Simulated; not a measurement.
This script drives the Python package of the program (0.2.0).

`alh5ssi.xyz`
```text
8

Al   -1.12430    0.86920   -0.94930
Si    0.62100   -0.04040    0.23510
S    -0.04150   -1.88580    1.10680
H    -1.76580    0.12090   -2.17250
H    -1.72180    2.35080   -0.57640
H     1.05550    0.90520    1.29170
H     1.77230   -0.28940   -0.67750
H     1.29680   -2.08760    1.68640
```

Script `run_composite.py`:
```python
"""A composite energy for AlH5SSi: DFT geometry, MP2 basis limit, coupled-cluster correction."""

import itertools

import dft as az
from ase.data import atomic_numbers, covalent_radii
import numpy as np

system = az.Crystal.molecule_from_extxyz("alh5ssi.xyz")

calc = (
    system.calculation()
    .basis(gaussian="def2-SVP")
    .functional("pbe0", dispersion="d3bj")
)
symbols = [site.symbol for site in system.cartesian_sites]
start = np.array([site.position_ang for site in system.cartesian_sites], dtype=float)
rep = calc.relax(force_tolerance=0.01, max_steps=100).run(threads=1).report
end = np.array(rep["positions_ang"])
# pairs closer than 1.2 times the sum of covalent radii, before or after
radius = [covalent_radii[atomic_numbers[s]] for s in symbols]
span = lambda where, i, j: np.linalg.norm(where[i] - where[j])
bonded = [(i, j) for i, j in itertools.combinations(range(len(symbols)), 2) if min(span(start, i, j), span(end, i, j)) < 1.2 * (radius[i] + radius[j])]
print("pair        before    after (A)")
for i, j in bonded:
    print(f"{symbols[i]}{i}-{symbols[j]}{j}".ljust(10), f"{span(start, i, j):8.4f} {span(end, i, j):8.4f}")

minimum = az.Crystal.molecule()
for symbol, place in zip(symbols, end):
    minimum = minimum.atom(symbol, place.tolist())
at_minimum = minimum.calculation()
# MP2 extrapolated to the basis limit, plus the small-basis difference CCSD(T) - MP2
level = lambda method, basis: at_minimum.basis(gaussian=basis).correlation(method).run(threads=1).report
small, large, cluster = level("mp2", "cc-pVDZ"), level("mp2", "cc-pVTZ"), level("ccsd_t", "cc-pVDZ")
corr = lambda each: (each["free_energy_ev"] - each["reference_energy_ev"]) / 27.211386246
mp2_limit = (27 * corr(large) - 8 * corr(small)) / 19
pieces = {"HF / cc-pVTZ": large["reference_energy_ev"] / 27.211386246, "MP2 correlation, DZ-TZ limit": mp2_limit, "CCSD(T) - MP2 / cc-pVDZ": corr(cluster) - corr(small)}
for name, value in pieces.items():
    print(f"{name:32s} {value:14.6f} Ha")
print(f"{'sum':32s} {sum(pieces.values()):14.6f} Ha")
print("T1 diagnostic", round(cluster["correlation"]["coupled_cluster"]["t1_diagnostic"], 4))
```

It is started by `python run_composite.py`. Estimate its wall time and peak memory on 1 thread of Arm Neoverse V1 (shared host).

It took about 63 s, with a peak of 0.38 GiB, for 4 runs of the engine.

```console
$ python run_composite.py
pair        before    after (A)
Al0-Si1      2.2970   2.4574
Al0-H3       1.5709   1.5907
Al0-H4       1.6405   1.5928
Si1-S2       2.1458   2.1606
Si1-H5       1.4830   1.5011
Si1-H6       1.4901   1.5012
S2-H7        1.4723   1.3521
HF / cc-pVTZ                        -931.342127 Ha
MP2 correlation, DZ-TZ limit          -0.418508 Ha
CCSD(T) - MP2 / cc-pVDZ               -0.064401 Ha
sum                                 -931.825035 Ha
T1 diagnostic 0.0115
```

What to keep in mind:
- Total energies depend on the basis set; only differences at equal settings carry meaning.
- The sum leaves out core correlation, relativity, the Hartree-Fock basis error and zero-point energy; a DZ-TZ extrapolation is rough.
- Inner cores stay frozen, so this is valence correlation.
- For Al to Cl the sets with a tight d function, cc-pV(X+d)Z, are usual.
- An extrapolation from small basis sets is rough.
